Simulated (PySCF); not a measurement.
# CHO+ (SMILES C#[O+]) at 6 levels

Wanted: a comparison of 6 runs (B3LYP/STO-3G, M06-2X/STO-3G, PBE/STO-3G, MP2/STO-3G, NEVPT2(10,9)/STO-3G, FCI/STO-3G) of CHO+. Input form: a Python script.

The calculation is run with PySCF 2.14.0.

14 further runs of the same task are left out: 6 that didn't finish, 8 set aside as unsound or not needed.

## Step 1: The molecule

The species is CHO+ (3 atoms), meant as a singlet with charge +1. SMILES: `C#[O+]`. The C1–O2 distance was set to 1.963 Å, away from the relaxed value.

Bond lengths: C1–H3 1.098 Å. A long bond or contact: C1–O2 1.963 Å.

## Step 2: The energy at B3LYP/STO-3G (run 1)

Input file geometry.xyz:

```xyz
3

C     -0.130178    -0.844331    -0.164240
O      0.164200     1.060720     0.207090
H     -0.295698    -1.909811    -0.372930
```

Input file calc.py:

```python
from pyscf import gto, dft

mol = gto.Mole()
mol.atom = 'geometry.xyz'
mol.spin = 0
mol.max_memory = 1860
mol.charge = 1
mol.verbose = 3
mol.basis = 'sto-3g'
mol.build()

mf = dft.RKS(mol, xc='b3lyp')
mf.conv_tol = 1e-10
mf.grids.level = 5
mf.kernel()
if not mf.converged:
    mf = mf.newton().run(mf.mo_coeff, mf.mo_occ)

etot = mf.e_tot
print(f'total energy: {etot:.8f} hartree')
```

Started as:

```bash
$ OMP_NUM_THREADS=1 python calc.py
```

The program printed:

```text
converged SCF energy = -111.712655647963
total energy: -111.71265565 hartree
```

Wall time 2.5 s (1 thread of Arm Neoverse V2, shared host); peak memory 0.15 GiB.

## Step 3: The energy at M06-2X/STO-3G (run 2)

Input file calc.py:

```python
from pyscf import gto, dft

molecule = gto.M(
    atom='''
C   -0.130178  -0.844331  -0.164240
O    0.164200   1.060720   0.207090
H   -0.295698  -1.909811  -0.372930
''',
    spin=0,
    charge=1,
    max_memory=1860,
    verbose=3,
    basis='sto-3g',
)

mf = dft.RKS(molecule, xc='m06-2x')
mf.conv_tol = 1e-10
mf.grids.level = 5
mf.kernel()
if not mf.converged:
    mf = mf.newton().run(mf.mo_coeff, mf.mo_occ)

e_final = mf.e_tot
print('E = %.10f Eh' % e_final)
```

Started as:

```bash
$ OMP_NUM_THREADS=1 python calc.py
```

The program printed:

```text
converged SCF energy = -111.673306851089
E = -111.6733068511 Eh
```

Wall time 2.5 s (1 thread of Arm Neoverse V2, shared host); peak memory 0.15 GiB.

Run 3 isn't shown in full; the table further down has it.

## Step 4: The energy at MP2/STO-3G (run 4)

Input file input.py:

```python
from pyscf import gto, scf, mp

mol = gto.Mole()
mol.atom = '''
C     -0.246001    -1.595554    -0.310369
O      0.310293     2.004470     0.391343
H     -0.558788    -3.609020    -0.704736
'''
mol.max_memory = 1860
mol.basis = 'sto-3g'
mol.unit = 'bohr'
mol.charge = 1
mol.verbose = 3
mol.spin = 0
mol.build()

myscf = scf.RHF(mol)
myscf.conv_tol = 1e-10
myscf.kernel()
if not myscf.converged:
    myscf = myscf.newton().run(myscf.mo_coeff, myscf.mo_occ)

pt = mp.MP2(myscf, frozen=2).run()
energy = pt.e_tot
print(f'total energy: {energy:.8f} hartree')
```

Started as:

```bash
$ OMP_NUM_THREADS=1 python input.py
```

The program printed:

```text
converged SCF energy = -111.137703611838
E(RMP2) = -111.213511756984  E_corr = -0.0758081451459138
E(SCS-RMP2) = -111.218603264879  E_corr = -0.080899653041116
total energy: -111.21351176 hartree
```

Run time: 0.71 s. Hardware: 1 thread of Arm Neoverse V2, shared host; peak memory 0.11 GiB.

Run 5 isn't shown in full; the table further down has it.

## Step 5: The energy at FCI/STO-3G (run 6)

Input file calc.py:

```python
from pyscf import gto, mcscf
from pyscf import fci

system = gto.Mole()
system.atom = [
    ('C', (-0.130178, -0.844331, -0.164240)),
    ('O', (0.164200, 1.060720, 0.207090)),
    ('H', (-0.295698, -1.909811, -0.372930)),
]
system.charge = 1
system.basis = 'sto-3g'
system.verbose = 3
system.max_memory = 1860
system.spin = 0
system.build()

hf = system.RHF()
hf.conv_tol = 1e-10
hf.kernel()
if not hf.converged:
    hf = hf.newton().run(hf.mo_coeff, hf.mo_occ)

cas = mcscf.CASCI(hf, hf.mo_coeff.shape[-1] - 2, (system.nelec[0] - 2, system.nelec[1] - 2))  # full CI above the frozen core
cas.fcisolver = fci.direct_spin0.FCI(system)  # even spin states alone
cas.kernel()
print('<S^2> = %.4f' % cas.fcisolver.spin_square(cas.ci, cas.ncas, cas.nelecas)[0])
e_tot = cas.e_tot
print('E = %.10f Eh' % e_tot)
```

Started as:

```bash
$ OMP_NUM_THREADS=1 python calc.py
```

The program printed:

```text
converged SCF energy = -111.137703539538
CASCI E = -111.398407662805  E(CI) = -30.3957321595543  S^2 = 0.0000000
<S^2> = 0.0000
E = -111.3984076628 Eh
```

Run time: 1.1 s. Hardware: 1 thread of Arm Neoverse V2, shared host; peak memory 0.12 GiB.

## Step 6: Overview of the runs

| run | level | integration grid | frozen core orbitals | energy (Eh) | HOMO energy (eV) | LUMO energy (eV) | HOMO–LUMO gap (eV) | wall time |
| --- | --- | --- | --- | --- | --- | --- | --- | --- |
| 1 | B3LYP/STO-3G | 5 | – | -111.712656 | -15.42 | -12.25 | 3.17 | 2.5 s |
| 2 | M06-2X/STO-3G | 5 | – | -111.673307 | -16.66 | -10.88 | 5.77 | 2.5 s |
| 3 | PBE/STO-3G | 5 | – | -111.629071 | -14.58 | -12.98 | 1.60 | 3.6 s |
| 4 | MP2/STO-3G | – | 2 | -111.213512 | -18.06 | -7.48 | 10.59 | 0.71 s |
| 5 | NEVPT2(10,9)/STO-3G | – | – | -111.398648 | -18.06 | -7.48 | 10.59 | 7.5 s |
| 6 | FCI/STO-3G | – | 2 | -111.398408 | -18.06 | -7.48 | 10.59 | 1.1 s |

## Step 7: Summary of results

| quantity | value |
| --- | --- |
| run 6: total energy | -111.39841 Eh |
| run 6: HOMO energy (Hartree–Fock orbitals) | -18.06 eV |
| run 6: LUMO energy (Hartree–Fock orbitals) | -7.48 eV |
| run 6: HOMO–LUMO gap (Hartree–Fock orbitals) | 10.59 eV |
| run 6: correlation energy (2 core orbitals frozen) | -260.7 mEh |

Against full CI in this basis: MP2 +184.9 mEh. Over runs 1, 2, 3 the HOMO–LUMO gap runs from 1.60 eV (PBE/STO-3G) to 5.77 eV (M06-2X/STO-3G). Totals of different functionals can't be ranked against each other. In runs 1, 2, 3, 4, 5, 6 the basis is minimal, so the values are rough. All runs together took 18 s, the longest 7.5 s.
